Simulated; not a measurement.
Molecular dynamics of C₄H₁₀S

Input:

```yaml
crystal:
  periodic: [false, false, false]
  atoms:
    - { symbol: C, position_ang: [-0.453806, 1.570596, 1.088158] }
    - { symbol: C, position_ang: [0.518856, 0.543524, 0.443869] }
    - { symbol: C, position_ang: [-0.208736, -0.632006, -0.304662] }
    - { symbol: C, position_ang: [0.84126, -1.668258, -0.812797] }
    - { symbol: S, position_ang: [-1.217334, -0.081026, -1.748626] }
    - { symbol: H, position_ang: [0.113167, 2.343564, 1.639451] }
    - { symbol: H, position_ang: [-1.06162, 2.07597, 0.314644] }
    - { symbol: H, position_ang: [-1.139043, 1.070551, 1.798571] }
    - { symbol: H, position_ang: [1.158143, 0.10417, 1.23907] }
    - { symbol: H, position_ang: [1.190876, 1.066469, -0.267738] }
    - { symbol: H, position_ang: [-0.874302, -1.142902, 0.427384] }
    - { symbol: H, position_ang: [0.34195, -2.529842, -1.294057] }
    - { symbol: H, position_ang: [1.521409, -1.203045, -1.551076] }
    - { symbol: H, position_ang: [1.45081, -2.042006, 0.031501] }
    - { symbol: H, position_ang: [-2.203531, 0.473541, -0.974293] }
basis:
  gaussian: { orbitals: STO-3G }
hamiltonian:
  xc: pbe
  dispersion: d4
md:
  timestep: 0.5
  n_steps: 348
  ensemble: nvt_nose_hoover
  temperature: 300.0
  initial_velocities: maxwell_boltzmann
  seed: 601047
scf:
  lower_state_search: "off"
```

Command:

```bash
$ dft run input.yaml --threads 1 --pin off --max-ram 2048MiB --backend cpu --events-out ev --progress --plain --runs-dir out
```

It starts from a relaxed structure.

Output, in part (step lines, the closing report, with atoms numbered from 0):

```
md step     0: t =     0.00 fs  T =   300.0 K  F+E_penalty+E_count = -14964.75061341 eV  E_kin = 0.504114 eV  conserved = -14964.24649941 eV  (12 SCF iters)
md step     1: t =     0.50 fs  T =   292.2 K  F+E_penalty+E_count = -14964.73721963 eV  E_kin = 0.490965 eV  conserved = -14964.24625436 eV  (18 SCF iters)
md step     2: t =     1.00 fs  T =   270.7 K  F+E_penalty+E_count = -14964.70047527 eV  E_kin = 0.454850 eV  conserved = -14964.24562621 eV  (18 SCF iters)
md step     3: t =     1.50 fs  T =   241.2 K  F+E_penalty+E_count = -14964.65016243 eV  E_kin = 0.405326 eV  conserved = -14964.24484068 eV  (18 SCF iters)
md step     4: t =     2.00 fs  T =   210.9 K  F+E_penalty+E_count = -14964.59853527 eV  E_kin = 0.354370 eV  conserved = -14964.24417563 eV  (18 SCF iters)
md step     5: t =     2.50 fs  T =   185.8 K  F+E_penalty+E_count = -14964.55599426 eV  E_kin = 0.312163 eV  conserved = -14964.24385114 eV  (18 SCF iters)
md step     6: t =     3.00 fs  T =   168.9 K  F+E_penalty+E_count = -14964.52765878 eV  E_kin = 0.283755 eV  conserved = -14964.24393949 eV  (12 SCF iters)
md step     7: t =     3.50 fs  T =   159.4 K  F+E_penalty+E_count = -14964.51222344 eV  E_kin = 0.267935 eV  conserved = -14964.24434367 eV  (18 SCF iters)
[... lines left out ...]
md step   345: t =   172.50 fs  T =   230.3 K  F+E_penalty+E_count = -14964.38279769 eV  E_kin = 0.387073 eV  conserved = -14964.24354584 eV  (18 SCF iters)
md step   346: t =   173.00 fs  T =   232.4 K  F+E_penalty+E_count = -14964.38562737 eV  E_kin = 0.390492 eV  conserved = -14964.24367791 eV  (18 SCF iters)
md step   347: t =   173.50 fs  T =   236.6 K  F+E_penalty+E_count = -14964.39236562 eV  E_kin = 0.397659 eV  conserved = -14964.24397847 eV  (18 SCF iters)
md step   348: t =   174.00 fs  T =   240.3 K  F+E_penalty+E_count = -14964.39819917 eV  E_kin = 0.403856 eV  conserved = -14964.24435679 eV  (18 SCF iters)
Total energy: -14964.39822531 eV, -549.9314915467 hartree
Atom 0 at    -0.398986     1.572737     1.190191 Å, force     0.127569     1.627156    -1.197624 eV/Å
Atom 1 at     0.511707     0.558983     0.462243 Å, force    -0.350111     0.234238     0.101579 eV/Å
Atom 2 at    -0.234170    -0.608608    -0.247062 Å, force    -0.311723     0.067360    -1.615743 eV/Å
Atom 3 at     0.807999    -1.601930    -0.786386 Å, force    -1.066231    -2.112957    -0.371079 eV/Å
Atom 4 at    -1.210074    -0.125166    -1.829702 Å, force     0.509394    -0.043635     1.806388 eV/Å
Atom 5 at     0.218206     2.439516     1.539126 Å, force    -0.310971    -0.331702    -0.185608 eV/Å
Atom 6 at    -1.212055     1.982996     0.514202 Å, force     0.723927    -0.446974     0.590813 eV/Å
Atom 7 at    -0.842671     1.132625     2.062444 Å, force    -0.766366    -0.617500     1.030384 eV/Å
Atom 8 at     1.188713     0.104039     1.214564 Å, force     0.174917     0.061570    -0.056767 eV/Å
Atom 9 at     1.125018     1.109093    -0.285568 Å, force     0.022494    -0.245469     0.056075 eV/Å
Atom 10 at    -0.906989    -1.208019     0.410351 Å, force    -0.036961     0.608304     0.278643 eV/Å
Atom 11 at     0.183788    -2.421275    -1.252183 Å, force     0.821225     0.129175     0.531058 eV/Å
Atom 12 at     1.346833    -1.188969    -1.630266 Å, force     0.938892     0.571327    -0.359487 eV/Å
Atom 13 at     1.487384    -2.039184    -0.013599 Å, force    -0.238338     0.347778    -0.357578 eV/Å
Atom 14 at    -2.189925     0.430662    -1.052724 Å, force    -0.237718     0.151330    -0.251055 eV/Å
Dipole moment:    -0.006090     0.010506     0.188115 e Å
```

The steps, from the saved trajectory:

| time (fs) | T (K) | potential energy less start (eV) | conserved less start (meV/atom) |
| --- | --- | --- | --- |
| 0.0 | 300 | 0.000 | 0.00 |
| 5.5 | 121 | 0.302 | 0.09 |
| 11.0 | 166 | 0.227 | 0.09 |
| 16.5 | 167 | 0.228 | 0.14 |
| 22.0 | 140 | 0.278 | 0.16 |
| 27.5 | 79 | 0.382 | 0.18 |
| 33.0 | 174 | 0.226 | 0.13 |
| 38.5 | 158 | 0.258 | 0.11 |
| 44.0 | 122 | 0.325 | 0.10 |
| 49.5 | 195 | 0.207 | 0.09 |
| 55.0 | 161 | 0.275 | 0.14 |
| 60.5 | 131 | 0.332 | 0.14 |
| 66.0 | 167 | 0.282 | 0.16 |
| 71.5 | 213 | 0.217 | 0.12 |
| 77.0 | 153 | 0.327 | 0.10 |
| 82.5 | 226 | 0.216 | 0.06 |
| 88.0 | 198 | 0.275 | 0.08 |
| 93.5 | 182 | 0.315 | 0.11 |
| 99.0 | 165 | 0.355 | 0.17 |
| 104.5 | 138 | 0.413 | 0.24 |
| 110.0 | 153 | 0.398 | 0.24 |
| 115.5 | 135 | 0.438 | 0.24 |
| 121.0 | 217 | 0.309 | 0.16 |
| 126.5 | 165 | 0.406 | 0.14 |
| 132.0 | 279 | 0.224 | 0.06 |
| 137.5 | 235 | 0.309 | 0.12 |
| 143.0 | 224 | 0.335 | 0.12 |
| 148.5 | 236 | 0.325 | 0.16 |
| 154.0 | 219 | 0.362 | 0.18 |
| 159.5 | 180 | 0.434 | 0.17 |
| 165.0 | 242 | 0.337 | 0.14 |
| 170.5 | 243 | 0.342 | 0.14 |

The run went to its last step. The conserved energy stayed within 0.26 meV per atom of its start (net change 0.14 meV per atom), so the integration is sound. The mean temperature of the second half is 33 % below the set value. A run of 0.17 ps of so small a system gives no equilibrium averages. Limits of this set-up: minimal basis.

The same pairs are bonded in the first frame and the last. Pairs count as bonded within 1.25 times the sum of covalent radii (0.12 Å more for H–H).

Last frame:

```xyz
15
Properties=species:S:1:pos:R:3
C -0.399 1.573 1.190
C 0.512 0.559 0.462
C -0.234 -0.609 -0.247
C 0.808 -1.602 -0.786
S -1.210 -0.125 -1.830
H 0.218 2.439 1.539
H -1.212 1.983 0.514
H -0.843 1.133 2.062
H 1.189 0.104 1.215
H 1.125 1.109 -0.286
H -0.907 -1.208 0.410
H 0.184 -2.421 -1.252
H 1.347 -1.189 -1.630
H 1.487 -2.039 -0.014
H -2.190 0.431 -1.053
```

Run time: 11 min on 1 thread of Arm Neoverse V2 (shared host), peak memory 0.086 GiB.
